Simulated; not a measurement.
**AlBGeH⁺, triplet in cc-pVDZ: errors against RCCSDT(Q)**

Geometry: that of the AlBGeH, doublet, kept fixed.

```xyz
4

Al    0.0000   -0.1517    1.7500
Ge    0.0000   -0.1342   -0.7557
B     0.0000    1.3569    0.4128
H     0.0000   -0.8221    3.1838
```

Basis cc-pVDZ. Correlated methods freeze the noble-gas cores and the filled d shells of p-block atoms, which leaves 10 electrons in 44 orbitals. Prefix R: restricted or restricted open-shell reference; prefix U: unrestricted. Active spaces: frontier = (10e, 10o) about the gap. No spin–orbit coupling is included, and no scalar relativity.

Full CI isn't at hand for all of this; RCCSDT(Q) serves as the reference, and is uncertain by about the last step of the cluster series. The frozen core follows each run's orbitals, which can shift R against U totals by a few meV for light atoms and by up to 0.1 eV past Ca.

For open shells CISD is restricted-active-space CI with the open shells as a complete middle space.

* UHF ⟨S²⟩: 2.169
* T1 diagnostic (RCCSD): 0.0463
* largest doubles amplitude (RCCSD): 0.077

```tsv
level	E − E(RHF) (eV)
RMP2	-4.9352
RCCSD	-5.8397
RCCSD(T)	-6.1629
```

Problem. Estimate how far RCCSDT(Q) in cc-pVDZ lies from RCCSD(T). The table doesn't fix it; the size of (T) and the diagnostics are the guide.

Solution. RCCSDT(Q) in cc-pVDZ lies 2.89 mEh below RCCSD(T), which is 24 % of the (T) step (-11.88 mEh). T1 is raised, but (T) still catches most of what CCSD lacks. The miss exceeds 1 kcal/mol.

The other levels:

```json
{"level": "CISD", "E − E(RCCSDT(Q)) (mEh)": "34.31", "share of correlation (%)": "85.04", "wall time": "5.5 s"}
{"level": "BCCD(T)", "E − E(RCCSDT(Q)) (mEh)": "2.79", "share of correlation (%)": "98.79", "wall time": "14 s"}
{"level": "RCCSDT", "E − E(RCCSDT(Q)) (mEh)": "1.05", "share of correlation (%)": "99.54", "wall time": "–"}
{"level": "CASSCF (frontier space)", "E − E(RCCSDT(Q)) (mEh)": "139.30", "share of correlation (%)": "39.27", "wall time": "–"}
{"level": "NEVPT2 (frontier space)", "E − E(RCCSDT(Q)) (mEh)": "38.16", "share of correlation (%)": "83.36", "wall time": "21 s"}
```

The correlation energy at RCCSDT(Q), counted from RHF, is -6.242 eV. That run took 53 s on 1 thread of Arm Neoverse V1, shared host.

Run but not shown, since their state, orbitals or frozen core can't be matched to the reference's or they repeat it: UHF, UMP2, UCCSD, UCCSD(T), UCCSDT, UCCSDT(Q).

Times hold each run's SCF and search for its determinant on a shared host, so for small cases they say little of a method's own cost; they ran on 1 thread of Arm Neoverse V1.
